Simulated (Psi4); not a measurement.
# HO2 (hydroperoxy) at UB2PLYP/cc-pVTZ (density fitting, density fitting for correlation, sweep point 2)

Aim: the vertical doublet–quartet gap of HO2 (hydroperoxy) at UB2PLYP/cc-pVTZ (density fitting, density fitting for correlation, sweep point 2), from 2 runs. 

Program for the calculation: Psi4 1.11.

**1. The system as given**

HO2 has 3 atoms, charge 0, and is taken as a doublet. As SMILES, `[O]O`. Geometry: relaxed at PBE0-D4/def2-TZVP.

Bond lengths: O1–O2 1.309 Å, O2–H3 0.975 Å. Angles: O1–O2–H3 105.8°.

**2. The energy at UB2PLYP/cc-pVTZ (density fitting, density fitting for correlation, sweep point 2)**

job.dat

```
memory 1600 MB

molecule mol {
  0 2
  O     -0.355150     0.941950    -0.088650
  O     -0.244540    -0.359400    -0.172440
  H      0.599690    -0.582550     0.261090
  units angstrom
  symmetry c1
}

set {
  basis                cc-pVTZ
  reference            uks
  puream               true
  scf_type             df
  dft_radial_points    99
  dft_spherical_points 590
  num_frozen_docc      2
  maxiter              100
}

energy_value = energy('b2plyp')
print_variables()
```

On the command line:

```sh
$ psi4 -i job.dat -o job.out -n 1
```

job.out:

```text
[...]
  Running in c1 symmetry.
[...]
  Nuclear repulsion =   32.530556905833272
[...]
  Multiplicity = 2
[...]
  Nalpha       = 9
  Nbeta        = 8
[...]
    Number of basis functions: 74
[...]
   @DF-UKS iter   1:  -150.68032156489329   -5.13482e-01   4.10726e-03 DIIS/ADIIS
[...]
   @DF-UKS iter  10:  -150.72296380153927   -5.07276e-08   7.53353e-07 DIIS
[...]
   @S^2 Observed:                7.567371402E-01
[...]
    Orbital Energies [Eh]
    ---------------------
    Alpha Occupied:
       1A    -19.848913     2A    -19.826967     3A     -1.366833
       4A     -1.009468     5A     -0.656057     6A     -0.607889
       7A     -0.568037     8A     -0.396350     9A     -0.389468
    Alpha Virtual:
      10A      0.063301    11A      0.206395    12A      0.432970
      13A      0.554157    14A      0.589283    15A      0.593954
      16A      0.635899    17A      0.690726    18A      0.699203
      19A      0.762732    20A      0.836990    21A      0.983327
      22A      1.182025    23A      1.356435    24A      1.403911
      25A      1.504993    26A      1.590530    27A      1.609346
[...]
  @DF-UKS Final Energy:  -150.72296380153927
   => Energetics <=
    Nuclear Repulsion Energy =             32.5305569058332722
    One-Electron Energy =                -271.8837387400437251
    Two-Electron Energy =                  96.9843164302757401
    DFT Exchange-Correlation Energy =      -8.3540983976045400
    Empirical Dispersion Energy =           0.0000000000000000
    VV10 Nonlocal Energy =                  0.0000000000000000
    Total Energy =                       -150.7229638015392368
[...]
 Multipole Moments:
 ------------------------------------------------------------------------------------
     Multipole            Electronic (a.u.)      Nuclear  (a.u.)        Total (a.u.)
 ------------------------------------------------------------------------------------
 L = 1.  Multiply by 2.5417464519 to convert [e a0] to [Debye]
 Dipole X            :         -0.1816193            0.8880226            0.7064033
 Dipole Y            :          0.3379990           -0.7976444           -0.4596454
 Dipole Z            :         -0.0000000           -0.0000000           -0.0000000
 Magnitude           :                                                    0.8427808
[...]
```

Run time: 9.6 s. Hardware: 1 thread of Intel Xeon at 2.70GHz, shared host; peak memory 0.57 GiB.

**3. The quartet at the same level**

ho2.inp

```
memory 1600 mb

molecule {
  0 4
  O     -0.355150     0.941950    -0.088650
  O     -0.244540    -0.359400    -0.172440
  H      0.599690    -0.582550     0.261090
  symmetry c1
}

set reference uks
set puream true
set scf_type df
set dft_radial_points 99
set dft_spherical_points 590
set num_frozen_docc 2
set maxiter 100

energy('b2plyp/cc-pVTZ')
```

On the command line:

```sh
$ psi4 -i ho2.inp -o ho2.out -n 1
```

ho2.out:

```text
[...]
  Running in c1 symmetry.
[...]
  Nuclear repulsion =   32.530556905833272
[...]
  Multiplicity = 4
[...]
  Nalpha       = 10
  Nbeta        = 7
[...]
    Number of basis functions: 74
[...]
   @DF-UKS iter   1:  -150.45068430130141   -2.83844e-01   3.77460e-03 DIIS/ADIIS
[...]
   @DF-UKS iter  13:  -150.48879875089463   -1.16969e-07   3.16874e-07 DIIS
[...]
   @S^2 Observed:                3.771028993E+00
[...]
    Orbital Energies [Eh]
    ---------------------
    Alpha Occupied:
       1A    -19.947528     2A    -19.889916     3A     -1.467056
       4A     -1.113773     5A     -0.748985     6A     -0.686529
       7A     -0.684104     8A     -0.537760     9A     -0.478666
      10A     -0.122292
    Alpha Virtual:
      11A      0.082319    12A      0.410582    13A      0.498328
      14A      0.534439    15A      0.545107    16A      0.563291
      17A      0.638953    18A      0.649672    19A      0.748772
      20A      0.807280    21A      0.934509    22A      1.130141
      23A      1.304658    24A      1.368032    25A      1.415106
[...]
  @DF-UKS Final Energy:  -150.48879875089463
   => Energetics <=
    Nuclear Repulsion Energy =             32.5305569058332722
    One-Electron Energy =                -270.6388207640731025
    Two-Electron Energy =                  95.9500614704604686
    DFT Exchange-Correlation Energy =      -8.3305963631152746
    Empirical Dispersion Energy =           0.0000000000000000
    VV10 Nonlocal Energy =                  0.0000000000000000
    Total Energy =                       -150.4887987508946310
[...]
 Multipole Moments:
 ------------------------------------------------------------------------------------
     Multipole            Electronic (a.u.)      Nuclear  (a.u.)        Total (a.u.)
 ------------------------------------------------------------------------------------
 L = 1.  Multiply by 2.5417464519 to convert [e a0] to [Debye]
 Dipole X            :         -1.0413085            0.8880226           -0.1532859
 Dipole Y            :          1.2246879           -0.7976444            0.4270435
 Dipole Z            :         -0.0000000           -0.0000000           -0.0000000
 Magnitude           :                                                    0.4537209
[...]
```

It took 11 s on 1 thread of Intel Xeon at 2.70GHz, shared host; peak memory 0.57 GiB.

**4. Summary of results**

At UB2PLYP/cc-pVTZ (density fitting, density fitting for correlation, sweep point 2), 2 core orbitals frozen:

| quantity | value |
| --- | --- |
| doublet: total energy | -150.87011 Eh |
| doublet: HOMO energy (SCF part's orbitals) (highest over α and β) | -9.93 eV |
| doublet: LUMO energy (SCF part's orbitals) (lowest over α and β) | -0.58 eV |
| doublet: ⟨S²⟩ | 0.757 |
| quartet: total energy | -150.63602 Eh |
| quartet: HOMO energy (SCF part's orbitals) (highest over α and β) | -3.33 eV |
| quartet: LUMO energy (SCF part's orbitals) (lowest over α and β) | -2.75 eV |
| quartet: ⟨S²⟩ | 3.771 |
| vertical energy of the quartet above the doublet | 6.370 eV |

**Reading.** At this shape the quartet lies 6.37 eV (615 kJ/mol) above the doublet.
